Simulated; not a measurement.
A short molecular-dynamics run on CH6N2O2 (`NC(N)(O)O`).

```yaml
crystal:
  periodic: [false, false, false]
  atoms:
    - {symbol: N, position_ang: [-0.646112, 1.095357, -0.224203]}
    - {symbol: C, position_ang: [0.152107, -0.103286, -0.199878]}
    - {symbol: N, position_ang: [0.015260, -0.674264, 1.115321]}
    - {symbol: O, position_ang: [1.454424, 0.237824, -0.576238]}
    - {symbol: O, position_ang: [-0.201027, -1.081534, -1.133878]}
    - {symbol: H, position_ang: [-0.721017, 1.416469, -1.181738]}
    - {symbol: H, position_ang: [-1.577159, 0.900611, 0.121956]}
    - {symbol: H, position_ang: [0.704748, -1.407963, 1.224355]}
    - {symbol: H, position_ang: [0.184713, 0.031730, 1.820630]}
    - {symbol: H, position_ang: [1.617107, 1.112186, -0.210331]}
    - {symbol: H, position_ang: [-0.917544, -1.584128, -0.735296]}
basis:
  gaussian: {orbitals: def2-SVP}
hamiltonian: {xc: {name: r2SCAN}, dispersion: d3bjatm}
md: {timestep: 0.5 fs, n_steps: 50, ensemble: nvt_nose_hoover, temperature: 1000, initial_velocities: maxwell_boltzmann, seed: 140}
```

```sh
$ dft run in.yaml --threads 4 --pin off --events-out ev --progress --plain --max-ram 10444MiB
```

```tsv
step	time (fs)	potential energy (eV)	kinetic (eV)	T (K)	conserved (eV)
0	0.0	-8198.5955	1.1633	1000	-8197.4322
1	0.5	-8198.5394	1.1085	953	-8197.4309
2	1.0	-8198.4145	0.9872	849	-8197.4273
3	1.5	-8198.2762	0.8528	733	-8197.4235
4	2.0	-8198.1827	0.7608	654	-8197.4220
5	2.5	-8198.1565	0.7329	630	-8197.4237
6	3.0	-8198.1731	0.7466	642	-8197.4267
7	3.5	-8198.1874	0.7590	652	-8197.4286
8	4.0	-8198.1670	0.7383	635	-8197.4289
9	4.5	-8198.1048	0.6771	582	-8197.4280
10	5.0	-8198.0125	0.5862	504	-8197.4267
11	5.5	-8197.9099	0.4850	417	-8197.4254
12	6.0	-8197.8185	0.3950	340	-8197.4241
13	6.5	-8197.7605	0.3383	291	-8197.4229
14	7.0	-8197.7544	0.3326	286	-8197.4225
15	7.5	-8197.8057	0.3830	329	-8197.4236
16	8.0	-8197.8974	0.4724	406	-8197.4260
17	8.5	-8197.9921	0.5646	485	-8197.4287
18	9.0	-8198.0503	0.6216	534	-8197.4300
19	9.5	-8198.0522	0.6244	537	-8197.4294
20	10.0	-8198.0084	0.5830	501	-8197.4273
21	10.5	-8197.9519	0.5289	455	-8197.4251
22	11.0	-8197.9168	0.4952	426	-8197.4240
23	11.5	-8197.9208	0.4991	429	-8197.4243
24	12.0	-8197.9588	0.5360	461	-8197.4258
25	12.5	-8198.0080	0.5838	502	-8197.4275
26	13.0	-8198.0409	0.6161	530	-8197.4285
27	13.5	-8198.0402	0.6156	529	-8197.4285
28	14.0	-8198.0038	0.5804	499	-8197.4278
29	14.5	-8197.9426	0.5207	448	-8197.4266
30	15.0	-8197.8742	0.4540	390	-8197.4253
31	15.5	-8197.8200	0.4014	345	-8197.4240
32	16.0	-8197.7999	0.3822	329	-8197.4234
33	16.5	-8197.8238	0.4058	349	-8197.4240
34	17.0	-8197.8831	0.4637	399	-8197.4257
35	17.5	-8197.9514	0.5305	456	-8197.4277
36	18.0	-8197.9997	0.5783	497	-8197.4286
37	18.5	-8198.0145	0.5942	511	-8197.4281
38	19.0	-8198.0036	0.5850	503	-8197.4269
39	19.5	-8197.9850	0.5678	488	-8197.4261
40	20.0	-8197.9720	0.5556	478	-8197.4258
41	20.5	-8197.9706	0.5551	477	-8197.4254
42	21.0	-8197.9845	0.5697	490	-8197.4254
43	21.5	-8198.0122	0.5973	513	-8197.4261
44	22.0	-8198.0415	0.6262	538	-8197.4272
45	22.5	-8198.0551	0.6399	550	-8197.4278
46	23.0	-8198.0424	0.6281	540	-8197.4276
47	23.5	-8198.0052	0.5924	509	-8197.4268
48	24.0	-8197.9554	0.5443	468	-8197.4258
49	24.5	-8197.9088	0.4993	429	-8197.4248
50	25.0	-8197.8805	0.4723	406	-8197.4242
```

Velocities are drawn at the set temperature; a run this short doesn't reach equilibrium.

Frames (Å, forces in eV/Å):

```xyz
11
time=0.0 fs
N    -0.646    1.095   -0.224    0.290    0.139    0.273
C     0.152   -0.103   -0.200   -0.002    0.002    0.003
N     0.015   -0.674    1.115   -0.397   -0.067   -0.125
O     1.454    0.238   -0.576    0.145   -0.204   -0.202
O    -0.201   -1.082   -1.134    0.189   -0.020   -0.259
H    -0.721    1.416   -1.182   -0.053    0.071   -0.297
H    -1.577    0.901    0.122   -0.308   -0.057    0.060
H     0.705   -1.408    1.224    0.237   -0.194    0.043
H     0.185    0.032    1.821    0.098    0.198    0.230
H     1.617    1.112   -0.210   -0.007    0.234    0.121
H    -0.918   -1.584   -0.735   -0.190   -0.101    0.151
11
time=1.5 fs
N    -0.636    1.078   -0.226   -2.119    0.331    1.887
C     0.153   -0.092   -0.211    0.092   -0.283    0.603
N     0.006   -0.674    1.103   -1.983    2.360    0.687
O     1.455    0.248   -0.577   -0.360   -3.099   -1.609
O    -0.200   -1.087   -1.118    0.310   -0.176   -0.760
H    -0.732    1.453   -1.141   -0.073    0.320   -1.188
H    -1.611    0.888    0.166    1.698    0.288   -0.720
H     0.685   -1.336    1.216    2.357   -2.721    0.136
H     0.205   -0.013    1.871   -0.308    0.098   -0.626
H     1.677    1.060   -0.221    0.437    2.822    1.348
H    -0.964   -1.554   -0.763   -0.051    0.061    0.242
11
time=3.0 fs
N    -0.630    1.062   -0.224   -3.223    1.417    1.565
C     0.153   -0.082   -0.220    0.320   -0.619    1.085
N    -0.007   -0.670    1.091   -0.848    1.464    1.694
O     1.455    0.254   -0.579    0.166   -2.024   -1.357
O    -0.199   -1.092   -1.104    0.083   -0.482   -1.081
H    -0.745    1.495   -1.123    0.063    0.047   -0.712
H    -1.611    0.882    0.195    2.134    0.319   -0.927
H     0.711   -1.317    1.209    1.568   -2.149   -0.189
H     0.220   -0.055    1.908   -0.568    0.215   -1.142
H     1.745    1.061   -0.206   -0.083    1.467    0.885
H    -1.010   -1.522   -0.785    0.387    0.344    0.181
11
time=4.5 fs
N    -0.628    1.047   -0.221   -2.886    2.951    0.010
C     0.155   -0.072   -0.228    0.604   -0.989    1.399
N    -0.021   -0.665    1.082    1.724   -1.149    2.279
O     1.455    0.257   -0.584    1.405    0.438   -0.339
O    -0.197   -1.099   -1.091   -0.070   -0.605   -1.362
H    -0.756    1.537   -1.119    0.287   -0.568    0.343
H    -1.567    0.882    0.205    1.037    0.120   -0.470
H     0.768   -1.342    1.198   -0.941   -0.011   -0.607
H     0.222   -0.093    1.921   -0.564    0.542   -1.087
H     1.809    1.093   -0.173   -1.270   -1.185   -0.317
H    -1.049   -1.484   -0.803    0.675    0.456    0.149
11
time=6.0 fs
N    -0.630    1.038   -0.217   -0.834    4.075   -1.695
C     0.157   -0.064   -0.234    0.802   -1.309    1.557
N    -0.032   -0.661    1.076    2.936   -2.719    1.882
O     1.457    0.261   -0.588    1.903    1.265    0.093
O    -0.196   -1.106   -1.080    0.137   -0.435   -1.618
H    -0.761    1.568   -1.109    0.387   -0.901    0.830
H    -1.504    0.884    0.207   -1.472   -0.261    0.701
H     0.807   -1.369    1.175   -2.252    1.082   -0.627
H     0.213   -0.118    1.912   -0.341    0.985   -0.502
H     1.848    1.101   -0.146   -1.791   -2.096   -0.817
H    -1.073   -1.435   -0.818    0.525    0.315    0.196
11
time=7.5 fs
N    -0.634    1.034   -0.216    0.587    4.067   -2.047
C     0.161   -0.059   -0.236    0.781   -1.501    1.563
N    -0.038   -0.661    1.074    2.920   -3.045    0.991
O     1.462    0.267   -0.593    1.391    0.475   -0.189
O    -0.194   -1.113   -1.071    0.584   -0.119   -1.778
H    -0.759    1.580   -1.083    0.280   -0.649    0.398
H    -1.470    0.881    0.223   -2.845   -0.431    1.412
H     0.800   -1.374    1.139   -2.293    1.127   -0.343
H     0.196   -0.123    1.892   -0.063    1.307    0.200
H     1.849    1.067   -0.135   -1.406   -1.287   -0.460
H    -1.087   -1.381   -0.829    0.064    0.057    0.253
11
time=9.0 fs
N    -0.637    1.037   -0.217   -0.880    2.629    0.178
C     0.166   -0.056   -0.236    0.484   -1.523    1.402
N    -0.041   -0.666    1.073    1.834   -1.698    0.500
O     1.468    0.273   -0.598   -0.059   -1.824   -1.382
O    -0.191   -1.121   -1.065    0.780    0.121   -1.750
H    -0.750    1.579   -1.049    0.008    0.148   -0.793
H    -1.492    0.869    0.265   -0.863   -0.002    0.294
H     0.745   -1.357    1.096   -1.045    0.091    0.120
H     0.178   -0.100    1.876    0.069    1.071    0.304
H     1.822    1.009   -0.132   -0.122    1.119    0.931
H    -1.099   -1.324   -0.835   -0.205   -0.132    0.198
11
time=10.5 fs
N    -0.642    1.043   -0.219   -2.277    1.093    2.292
C     0.173   -0.056   -0.233   -0.022   -1.371    1.087
N    -0.040   -0.673    1.072   -0.399    1.466    0.676
O     1.474    0.277   -0.605   -1.021   -3.129   -2.159
O    -0.188   -1.129   -1.061    0.400    0.252   -1.525
H    -0.741    1.581   -1.032   -0.225    0.739   -1.608
H    -1.532    0.858    0.315    1.226    0.476   -1.055
H     0.670   -1.340    1.055    1.435   -2.094    0.555
H     0.161   -0.055    1.865    0.092    0.197   -0.216
H     1.791    0.973   -0.109    0.745    2.595    1.958
H    -1.115   -1.271   -0.836    0.046   -0.225   -0.004
11
time=12.0 fs
N    -0.650    1.052   -0.217   -2.287    0.756    2.008
C     0.179   -0.059   -0.228   -0.498   -1.129    0.686
N    -0.040   -0.678    1.073   -1.146    3.219    0.889
O     1.480    0.276   -0.615   -0.314   -0.875   -0.360
O    -0.184   -1.136   -1.058   -0.208    0.406   -1.243
H    -0.737    1.597   -1.046   -0.235    0.264   -0.828
H    -1.548    0.856    0.342    1.766    0.653   -1.541
H     0.623   -1.366    1.026    2.232   -2.789    0.817
H     0.147   -0.006    1.850    0.182   -0.697   -0.584
H     1.774    0.986   -0.049    0.028    0.528    0.395
H    -1.130   -1.222   -0.838    0.480   -0.336   -0.239
11
time=13.5 fs
N    -0.661    1.062   -0.212   -0.941    1.055    0.195
C     0.184   -0.064   -0.222   -0.769   -0.892    0.247
N    -0.042   -0.678    1.075    0.734    1.320    0.503
O     1.484    0.275   -0.625    0.197    1.257    1.682
O    -0.180   -1.143   -1.058   -0.494    0.639   -1.042
H    -0.737    1.619   -1.078   -0.159   -0.608    0.576
H    -1.529    0.868    0.339    0.849    0.510   -1.083
H     0.619   -1.446    1.014    0.182   -0.311    1.057
H     0.136    0.029    1.823    0.350   -1.026   -0.346
H     1.757    1.011    0.020   -0.524   -1.447   -1.419
H    -1.134   -1.181   -0.845    0.573   -0.497   -0.372
11
time=15.0 fs
N    -0.674    1.073   -0.207    1.711    1.170   -1.780
C     0.188   -0.070   -0.216   -0.908   -0.716   -0.224
N    -0.042   -0.677    1.078    1.954   -0.869   -0.171
O     1.489    0.275   -0.633   -0.040    1.769    2.528
O    -0.177   -1.149   -1.059   -0.263    0.887   -0.939
H    -0.742    1.628   -1.098   -0.123   -0.981    1.263
H    -1.494    0.891    0.313   -1.350    0.050    0.259
H     0.620   -1.533    1.025   -1.292    1.877    1.065
H     0.133    0.042    1.789    0.531   -0.731    0.380
H     1.731    1.008    0.060   -0.389   -1.819   -2.011
H    -1.128   -1.150   -0.859    0.170   -0.637   -0.370
11
time=16.5 fs
N    -0.684    1.086   -0.205    3.559    0.577   -2.186
C     0.190   -0.077   -0.210   -1.058   -0.600   -0.684
N    -0.040   -0.676    1.080    2.004   -1.850   -0.650
O     1.494    0.277   -0.638   -0.754    0.882    2.057
O    -0.174   -1.153   -1.061    0.211    1.056   -0.871
H    -0.748    1.617   -1.093   -0.124   -0.656    0.812
H    -1.487    0.915    0.292   -2.732   -0.304    1.148
H     0.595   -1.583    1.058   -1.533    2.582    0.837
H     0.141    0.041    1.764    0.634   -0.207    1.105
H     1.696    0.968    0.058    0.213   -0.792   -1.271
H    -1.117   -1.133   -0.882   -0.419   -0.689   -0.296
11
time=18.0 fs
N    -0.689    1.100   -0.205    2.273   -0.973    0.274
C     0.190   -0.086   -0.205   -1.238   -0.487   -1.034
N    -0.034   -0.679    1.082    1.332   -1.020   -0.436
O     1.498    0.281   -0.640   -1.726   -1.296    0.091
O    -0.171   -1.157   -1.065    0.345    1.111   -0.756
H    -0.758    1.592   -1.073   -0.164    0.199   -0.664
H    -1.533    0.933    0.293   -0.997   -0.083    0.187
H     0.539   -1.579    1.110   -0.843    1.805    0.501
H     0.162    0.034    1.761    0.515   -0.097    1.178
H     1.667    0.913    0.032    1.083    1.489    0.915
H    -1.116   -1.130   -0.910   -0.581   -0.648   -0.254
11
time=19.5 fs
N    -0.691    1.113   -0.205    0.391   -2.088    2.505
C     0.188   -0.095   -0.202   -1.295   -0.283   -1.143
N    -0.027   -0.682    1.083   -0.068    2.056    0.282
O     1.499    0.283   -0.642   -2.207   -2.390   -0.986
O    -0.168   -1.158   -1.069   -0.083    1.059   -0.619
H    -0.771    1.572   -1.066   -0.189    0.728   -1.750
H    -1.599    0.949    0.298    1.210    0.158   -0.935
H     0.466   -1.540    1.172    0.755   -0.821    0.280
H     0.194    0.025    1.782    0.161   -0.442    0.535
H     1.660    0.888    0.025    1.429    2.564    2.077
H    -1.125   -1.142   -0.945   -0.103   -0.541   -0.246
11
time=21.0 fs
N    -0.691    1.122   -0.202   -0.455   -1.730    1.862
C     0.184   -0.105   -0.201   -1.104    0.048   -1.004
N    -0.019   -0.683    1.085   -1.016    4.540    0.856
O     1.498    0.282   -0.644   -1.683   -0.573    0.983
O    -0.164   -1.159   -1.075   -0.597    0.909   -0.562
H    -0.788    1.565   -1.093   -0.016    0.185   -0.834
H    -1.643    0.969    0.283    2.036    0.119   -1.193
H     0.408   -1.518    1.241    1.824   -3.095    0.238
H     0.230    0.006    1.815   -0.197   -0.607   -0.183
H     1.682    0.912    0.056    0.714    0.581    0.020
H    -1.137   -1.165   -0.985    0.494   -0.376   -0.184
11
time=22.5 fs
N    -0.693    1.129   -0.196   -0.143   -0.856   -0.258
C     0.178   -0.115   -0.202   -0.764    0.483   -0.762
N    -0.013   -0.677    1.087   -0.055    2.233    1.787
O     1.494    0.280   -0.646   -1.010    1.011    2.594
O    -0.162   -1.158   -1.081   -0.668    0.721   -0.588
H    -0.805    1.562   -1.137    0.283   -0.582    0.780
H    -1.644    0.990    0.245    1.460   -0.133   -0.705
H     0.386   -1.555    1.313    0.730   -1.163   -0.522
H     0.262   -0.025    1.845   -0.340   -0.295   -0.500
H     1.720    0.950    0.088   -0.146   -1.233   -1.780
H    -1.138   -1.196   -1.028    0.654   -0.184   -0.046
11
time=24.0 fs
N    -0.694    1.134   -0.190    1.488   -0.342   -2.085
C     0.170   -0.124   -0.204   -0.419    0.935   -0.448
N    -0.007   -0.667    1.093    0.737   -1.091    2.430
O     1.489    0.279   -0.644   -0.696    1.237    2.650
O    -0.160   -1.156   -1.088   -0.192    0.578   -0.615
H    -0.816    1.547   -1.166    0.506   -0.817    1.526
H    -1.617    1.009    0.192   -0.431   -0.527    0.322
H     0.379   -1.617    1.375   -0.407    1.426   -1.498
H     0.287   -0.062    1.865   -0.242    0.310   -0.355
H     1.755    0.964    0.084   -0.605   -1.677   -2.041
H    -1.127   -1.231   -1.073    0.260   -0.032    0.114
11
time=25.0 fs
N    -0.694    1.138   -0.188    2.734   -0.309   -2.623
C     0.164   -0.129   -0.206   -0.220    1.200   -0.160
N    -0.003   -0.662    1.099    0.752   -2.365    2.297
O     1.485    0.279   -0.641   -0.775    0.668    1.919
O    -0.159   -1.154   -1.093    0.260    0.521   -0.601
H    -0.818    1.528   -1.168    0.573   -0.660    1.367
H    -1.601    1.015    0.159   -1.794   -0.771    0.961
H     0.372   -1.644    1.399   -0.682    2.199   -1.821
H     0.301   -0.084    1.873   -0.100    0.726   -0.107
H     1.771    0.953    0.058   -0.606   -1.238   -1.436
H    -1.116   -1.255   -1.101   -0.143    0.030    0.202
```

Run time 76 s (4 threads of an Arm Neoverse V2 on a shared host); peak host memory 0.45 GiB.
